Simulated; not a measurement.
## Molecular dynamics of BFH3N

The input (input.yaml):

```yaml
crystal:
  periodic: [false, false, false]
  atoms:
    - { symbol: B, position_ang: [0.068948, 0.016207, -0.045727] }
    - { symbol: F, position_ang: [-0.024191, -0.630501, 1.112176] }
    - { symbol: "N", position_ang: [1.273582, 0.010301, -0.731128] }
    - { symbol: H, position_ang: [2.089504, -0.466567, -0.388222] }
    - { symbol: H, position_ang: [1.400875, 0.480493, -1.607643] }
    - { symbol: H, position_ang: [-0.894318, 0.590067, -0.469457] }
basis:
  gaussian: { orbitals: def2-SVP }
hamiltonian:
  xc: { name: BHLYP }
  dispersion: d4
md:
  timestep: 0.25
  n_steps: 250
  ensemble: nvt_langevin
  temperature: 700.0
  initial_velocities: maxwell_boltzmann
  seed: 779076
  friction: 0.01
  temperature_schedule:
    - { n_steps: 62, end_temperature: 700.0 }
    - { n_steps: 188, end_temperature: 1400.0 }
```

Command:

```bash
$ dft run input.yaml --threads 1 --pin off --max-ram 2048MiB --backend cpu --events-out ev --progress --plain --runs-dir out
```

It starts from a relaxed structure.

Output, in part (one step line in 3, the closing report, with atoms numbered from 0):

```
md step     0: t =     0.00 fs  T =   583.3 K (target 700.0 K)  F+E_penalty+E_count = -4928.90621418 eV  E_kin = 0.452410 eV  (22 SCF iters)
md step     3: t =     0.75 fs  T =   567.0 K (target 700.0 K)  F+E_penalty+E_count = -4928.87543423 eV  E_kin = 0.439731 eV  (25 SCF iters)
md step     6: t =     1.50 fs  T =   483.1 K (target 700.0 K)  F+E_penalty+E_count = -4928.80131101 eV  E_kin = 0.374708 eV  (25 SCF iters)
md step     9: t =     2.25 fs  T =   424.0 K (target 700.0 K)  F+E_penalty+E_count = -4928.71977830 eV  E_kin = 0.328817 eV  (25 SCF iters)
md step    12: t =     3.00 fs  T =   390.8 K (target 700.0 K)  F+E_penalty+E_count = -4928.66659675 eV  E_kin = 0.303112 eV  (22 SCF iters)
md step    15: t =     3.75 fs  T =   358.2 K (target 700.0 K)  F+E_penalty+E_count = -4928.64958148 eV  E_kin = 0.277785 eV  (22 SCF iters)
md step    18: t =     4.50 fs  T =   419.0 K (target 700.0 K)  F+E_penalty+E_count = -4928.65793138 eV  E_kin = 0.324955 eV  (23 SCF iters)
md step    21: t =     5.25 fs  T =   466.0 K (target 700.0 K)  F+E_penalty+E_count = -4928.65325958 eV  E_kin = 0.361400 eV  (25 SCF iters)
md step    24: t =     6.00 fs  T =   417.7 K (target 700.0 K)  F+E_penalty+E_count = -4928.61628000 eV  E_kin = 0.323975 eV  (25 SCF iters)
md step    27: t =     6.75 fs  T =   389.0 K (target 700.0 K)  F+E_penalty+E_count = -4928.57609261 eV  E_kin = 0.301693 eV  (22 SCF iters)
md step    30: t =     7.50 fs  T =   378.0 K (target 700.0 K)  F+E_penalty+E_count = -4928.58627934 eV  E_kin = 0.293190 eV  (21 SCF iters)
md step    33: t =     8.25 fs  T =   474.1 K (target 700.0 K)  F+E_penalty+E_count = -4928.65710234 eV  E_kin = 0.367665 eV  (25 SCF iters)
md step    36: t =     9.00 fs  T =   580.5 K (target 700.0 K)  F+E_penalty+E_count = -4928.73191381 eV  E_kin = 0.450196 eV  (25 SCF iters)
md step    39: t =     9.75 fs  T =   611.7 K (target 700.0 K)  F+E_penalty+E_count = -4928.76304239 eV  E_kin = 0.474394 eV  (25 SCF iters)
md step    42: t =    10.50 fs  T =   606.3 K (target 700.0 K)  F+E_penalty+E_count = -4928.75067894 eV  E_kin = 0.470189 eV  (25 SCF iters)
md step    45: t =    11.25 fs  T =   511.2 K (target 700.0 K)  F+E_penalty+E_count = -4928.71785090 eV  E_kin = 0.396440 eV  (25 SCF iters)
md step    48: t =    12.00 fs  T =   478.4 K (target 700.0 K)  F+E_penalty+E_count = -4928.70317567 eV  E_kin = 0.371041 eV  (25 SCF iters)
md step    51: t =    12.75 fs  T =   438.4 K (target 700.0 K)  F+E_penalty+E_count = -4928.71538898 eV  E_kin = 0.339981 eV  (25 SCF iters)
md step    54: t =    13.50 fs  T =   509.1 K (target 700.0 K)  F+E_penalty+E_count = -4928.73187289 eV  E_kin = 0.394863 eV  (25 SCF iters)
md step    57: t =    14.25 fs  T =   522.5 K (target 700.0 K)  F+E_penalty+E_count = -4928.72881685 eV  E_kin = 0.405249 eV  (23 SCF iters)
md step    60: t =    15.00 fs  T =   494.9 K (target 700.0 K)  F+E_penalty+E_count = -4928.69305030 eV  E_kin = 0.383819 eV  (25 SCF iters)
md step    63: t =    15.75 fs  T =   425.9 K (target 701.9 K)  F+E_penalty+E_count = -4928.63994410 eV  E_kin = 0.330334 eV  (25 SCF iters)
md step    66: t =    16.50 fs  T =   382.8 K (target 713.0 K)  F+E_penalty+E_count = -4928.61685376 eV  E_kin = 0.296916 eV  (21 SCF iters)
md step    69: t =    17.25 fs  T =   404.5 K (target 724.2 K)  F+E_penalty+E_count = -4928.64229848 eV  E_kin = 0.313707 eV  (25 SCF iters)
md step    72: t =    18.00 fs  T =   526.7 K (target 735.4 K)  F+E_penalty+E_count = -4928.68704772 eV  E_kin = 0.408450 eV  (25 SCF iters)
md step    75: t =    18.75 fs  T =   567.1 K (target 746.5 K)  F+E_penalty+E_count = -4928.70136336 eV  E_kin = 0.439839 eV  (25 SCF iters)
md step    78: t =    19.50 fs  T =   605.0 K (target 757.7 K)  F+E_penalty+E_count = -4928.66908124 eV  E_kin = 0.469197 eV  (25 SCF iters)
md step    81: t =    20.25 fs  T =   571.5 K (target 768.9 K)  F+E_penalty+E_count = -4928.61827499 eV  E_kin = 0.443233 eV  (25 SCF iters)
md step    84: t =    21.00 fs  T =   601.5 K (target 780.1 K)  F+E_penalty+E_count = -4928.59687075 eV  E_kin = 0.466536 eV  (25 SCF iters)
md step    87: t =    21.75 fs  T =   635.0 K (target 791.2 K)  F+E_penalty+E_count = -4928.61259402 eV  E_kin = 0.492486 eV  (25 SCF iters)
md step    90: t =    22.50 fs  T =   627.7 K (target 802.4 K)  F+E_penalty+E_count = -4928.64771154 eV  E_kin = 0.486798 eV  (25 SCF iters)
md step    93: t =    23.25 fs  T =   609.3 K (target 813.6 K)  F+E_penalty+E_count = -4928.66997212 eV  E_kin = 0.472531 eV  (25 SCF iters)
md step    96: t =    24.00 fs  T =   590.3 K (target 824.7 K)  F+E_penalty+E_count = -4928.64634768 eV  E_kin = 0.457802 eV  (25 SCF iters)
md step    99: t =    24.75 fs  T =   454.3 K (target 835.9 K)  F+E_penalty+E_count = -4928.58860159 eV  E_kin = 0.352333 eV  (25 SCF iters)
md step   102: t =    25.50 fs  T =   395.0 K (target 847.1 K)  F+E_penalty+E_count = -4928.53510436 eV  E_kin = 0.306378 eV  (22 SCF iters)
md step   105: t =    26.25 fs  T =   346.3 K (target 858.2 K)  F+E_penalty+E_count = -4928.51530065 eV  E_kin = 0.268548 eV  (21 SCF iters)
md step   108: t =    27.00 fs  T =   323.6 K (target 869.4 K)  F+E_penalty+E_count = -4928.52852985 eV  E_kin = 0.250961 eV  (21 SCF iters)
md step   111: t =    27.75 fs  T =   354.7 K (target 880.6 K)  F+E_penalty+E_count = -4928.54726005 eV  E_kin = 0.275125 eV  (25 SCF iters)
md step   114: t =    28.50 fs  T =   400.0 K (target 891.8 K)  F+E_penalty+E_count = -4928.55756261 eV  E_kin = 0.310231 eV  (25 SCF iters)
md step   117: t =    29.25 fs  T =   423.0 K (target 902.9 K)  F+E_penalty+E_count = -4928.56746805 eV  E_kin = 0.328087 eV  (25 SCF iters)
md step   120: t =    30.00 fs  T =   495.8 K (target 914.1 K)  F+E_penalty+E_count = -4928.57428407 eV  E_kin = 0.384525 eV  (25 SCF iters)
md step   123: t =    30.75 fs  T =   511.9 K (target 925.3 K)  F+E_penalty+E_count = -4928.59667365 eV  E_kin = 0.397040 eV  (25 SCF iters)
md step   126: t =    31.50 fs  T =   584.1 K (target 936.4 K)  F+E_penalty+E_count = -4928.64210942 eV  E_kin = 0.452997 eV  (25 SCF iters)
md step   129: t =    32.25 fs  T =   631.9 K (target 947.6 K)  F+E_penalty+E_count = -4928.68700660 eV  E_kin = 0.490086 eV  (24 SCF iters)
md step   132: t =    33.00 fs  T =   651.6 K (target 958.8 K)  F+E_penalty+E_count = -4928.72977602 eV  E_kin = 0.505365 eV  (25 SCF iters)
md step   135: t =    33.75 fs  T =   691.0 K (target 969.9 K)  F+E_penalty+E_count = -4928.76848699 eV  E_kin = 0.535942 eV  (25 SCF iters)
md step   138: t =    34.50 fs  T =   721.8 K (target 981.1 K)  F+E_penalty+E_count = -4928.77234104 eV  E_kin = 0.559795 eV  (25 SCF iters)
md step   141: t =    35.25 fs  T =   674.1 K (target 992.3 K)  F+E_penalty+E_count = -4928.74017218 eV  E_kin = 0.522822 eV  (25 SCF iters)
md step   144: t =    36.00 fs  T =   654.1 K (target 1003.5 K)  F+E_penalty+E_count = -4928.71742198 eV  E_kin = 0.507289 eV  (24 SCF iters)
md step   147: t =    36.75 fs  T =   628.9 K (target 1014.6 K)  F+E_penalty+E_count = -4928.71845789 eV  E_kin = 0.487716 eV  (25 SCF iters)
md step   150: t =    37.50 fs  T =   621.8 K (target 1025.8 K)  F+E_penalty+E_count = -4928.70990135 eV  E_kin = 0.482236 eV  (25 SCF iters)
md step   153: t =    38.25 fs  T =   640.2 K (target 1037.0 K)  F+E_penalty+E_count = -4928.66906574 eV  E_kin = 0.496501 eV  (23 SCF iters)
md step   156: t =    39.00 fs  T =   578.6 K (target 1048.1 K)  F+E_penalty+E_count = -4928.59909367 eV  E_kin = 0.448728 eV  (25 SCF iters)
md step   159: t =    39.75 fs  T =   573.2 K (target 1059.3 K)  F+E_penalty+E_count = -4928.53625359 eV  E_kin = 0.444514 eV  (25 SCF iters)
md step   162: t =    40.50 fs  T =   565.8 K (target 1070.5 K)  F+E_penalty+E_count = -4928.51292582 eV  E_kin = 0.438848 eV  (22 SCF iters)
md step   165: t =    41.25 fs  T =   684.4 K (target 1081.6 K)  F+E_penalty+E_count = -4928.55100419 eV  E_kin = 0.530768 eV  (25 SCF iters)
md step   168: t =    42.00 fs  T =   862.8 K (target 1092.8 K)  F+E_penalty+E_count = -4928.63928243 eV  E_kin = 0.669164 eV  (25 SCF iters)
md step   171: t =    42.75 fs  T =  1029.0 K (target 1104.0 K)  F+E_penalty+E_count = -4928.70779401 eV  E_kin = 0.798055 eV  (25 SCF iters)
md step   174: t =    43.50 fs  T =   971.4 K (target 1115.2 K)  F+E_penalty+E_count = -4928.70625096 eV  E_kin = 0.753385 eV  (23 SCF iters)
md step   177: t =    44.25 fs  T =   923.2 K (target 1126.3 K)  F+E_penalty+E_count = -4928.66298490 eV  E_kin = 0.716023 eV  (25 SCF iters)
md step   180: t =    45.00 fs  T =   932.7 K (target 1137.5 K)  F+E_penalty+E_count = -4928.63940524 eV  E_kin = 0.723340 eV  (25 SCF iters)
md step   183: t =    45.75 fs  T =  1014.5 K (target 1148.7 K)  F+E_penalty+E_count = -4928.69246544 eV  E_kin = 0.786808 eV  (25 SCF iters)
md step   186: t =    46.50 fs  T =  1039.2 K (target 1159.8 K)  F+E_penalty+E_count = -4928.75103361 eV  E_kin = 0.805953 eV  (25 SCF iters)
md step   189: t =    47.25 fs  T =   987.3 K (target 1171.0 K)  F+E_penalty+E_count = -4928.74062853 eV  E_kin = 0.765744 eV  (25 SCF iters)
md step   192: t =    48.00 fs  T =   883.7 K (target 1182.2 K)  F+E_penalty+E_count = -4928.66083090 eV  E_kin = 0.685399 eV  (25 SCF iters)
md step   195: t =    48.75 fs  T =   767.8 K (target 1193.4 K)  F+E_penalty+E_count = -4928.56402981 eV  E_kin = 0.595489 eV  (25 SCF iters)
md step   198: t =    49.50 fs  T =   658.9 K (target 1204.5 K)  F+E_penalty+E_count = -4928.50179497 eV  E_kin = 0.510998 eV  (22 SCF iters)
md step   201: t =    50.25 fs  T =   688.6 K (target 1215.7 K)  F+E_penalty+E_count = -4928.49919851 eV  E_kin = 0.534015 eV  (25 SCF iters)
md step   204: t =    51.00 fs  T =   692.4 K (target 1226.9 K)  F+E_penalty+E_count = -4928.55178417 eV  E_kin = 0.537013 eV  (25 SCF iters)
md step   207: t =    51.75 fs  T =   716.3 K (target 1238.0 K)  F+E_penalty+E_count = -4928.58314393 eV  E_kin = 0.555553 eV  (25 SCF iters)
md step   210: t =    52.50 fs  T =   616.5 K (target 1249.2 K)  F+E_penalty+E_count = -4928.55701733 eV  E_kin = 0.478097 eV  (24 SCF iters)
md step   213: t =    53.25 fs  T =   559.5 K (target 1260.4 K)  F+E_penalty+E_count = -4928.52730995 eV  E_kin = 0.433938 eV  (25 SCF iters)
md step   216: t =    54.00 fs  T =   615.1 K (target 1271.5 K)  F+E_penalty+E_count = -4928.55775604 eV  E_kin = 0.477037 eV  (25 SCF iters)
md step   219: t =    54.75 fs  T =   726.0 K (target 1282.7 K)  F+E_penalty+E_count = -4928.62679313 eV  E_kin = 0.563091 eV  (25 SCF iters)
md step   222: t =    55.50 fs  T =   791.6 K (target 1293.9 K)  F+E_penalty+E_count = -4928.65891204 eV  E_kin = 0.613941 eV  (24 SCF iters)
md step   225: t =    56.25 fs  T =   817.9 K (target 1305.1 K)  F+E_penalty+E_count = -4928.63383540 eV  E_kin = 0.634321 eV  (24 SCF iters)
md step   228: t =    57.00 fs  T =   669.8 K (target 1316.2 K)  F+E_penalty+E_count = -4928.57746578 eV  E_kin = 0.519476 eV  (25 SCF iters)
md step   231: t =    57.75 fs  T =   601.2 K (target 1327.4 K)  F+E_penalty+E_count = -4928.53733879 eV  E_kin = 0.466260 eV  (25 SCF iters)
md step   234: t =    58.50 fs  T =   562.9 K (target 1338.6 K)  F+E_penalty+E_count = -4928.53889579 eV  E_kin = 0.436564 eV  (25 SCF iters)
md step   237: t =    59.25 fs  T =   624.0 K (target 1349.7 K)  F+E_penalty+E_count = -4928.57833677 eV  E_kin = 0.483985 eV  (25 SCF iters)
md step   240: t =    60.00 fs  T =   863.9 K (target 1360.9 K)  F+E_penalty+E_count = -4928.62345527 eV  E_kin = 0.669994 eV  (25 SCF iters)
md step   243: t =    60.75 fs  T =  1061.8 K (target 1372.1 K)  F+E_penalty+E_count = -4928.60768269 eV  E_kin = 0.823457 eV  (24 SCF iters)
md step   246: t =    61.50 fs  T =   919.2 K (target 1383.2 K)  F+E_penalty+E_count = -4928.47747836 eV  E_kin = 0.712870 eV  (25 SCF iters)
md step   249: t =    62.25 fs  T =   668.3 K (target 1394.4 K)  F+E_penalty+E_count = -4928.35378957 eV  E_kin = 0.518329 eV  (23 SCF iters)
md step   250: t =    62.50 fs  T =   633.5 K (target 1398.1 K)  F+E_penalty+E_count = -4928.34433193 eV  E_kin = 0.491310 eV  (23 SCF iters)
Total energy: -4928.34445555 eV, -181.1133181896 hartree
Atom 0 at     0.419931     0.236411    -0.212664 Å, force    -2.530202     2.185452     1.717999 eV/Å
Atom 1 at     0.111499    -0.185238     1.087045 Å, force     1.243500    -0.022263    -2.527215 eV/Å
Atom 2 at     1.274367    -0.377082    -1.113002 Å, force    -2.462930     2.507678     1.255331 eV/Å
Atom 3 at     1.743864    -1.145572    -0.859557 Å, force     2.207283    -3.613102     1.086407 eV/Å
Atom 4 at     1.484742    -0.059962    -2.008336 Å, force     0.127519     0.769756    -1.430347 eV/Å
Atom 5 at    -0.275061     1.337121    -0.451865 Å, force     1.414831    -1.827521    -0.102176 eV/Å
Dipole moment:     0.380179    -0.171237    -0.501702 e Å
```

The run went to its last step. The schedule's set-point averaged 1167 K over the second half and the system 742 K, so it lags behind the ramp. A run of 0.062 ps of so small a system gives no equilibrium averages.

The same pairs are bonded in the first frame and the last. Pairs count as bonded within 1.25 times the sum of covalent radii (0.12 Å more for H–H).

Last frame:

```xyz
6
Properties=species:S:1:pos:R:3
B 0.420 0.236 -0.213
F 0.112 -0.185 1.087
N 1.274 -0.377 -1.113
H 1.744 -1.146 -0.860
H 1.485 -0.060 -2.008
H -0.275 1.337 -0.452
```

Run time: 5.3 min on 1 thread of Intel(R) Xeon(R) Platinum 8259CL CPU @ 2.50GHz (Skylake/Cascade Lake) (shared host), peak memory 0.12 GiB.
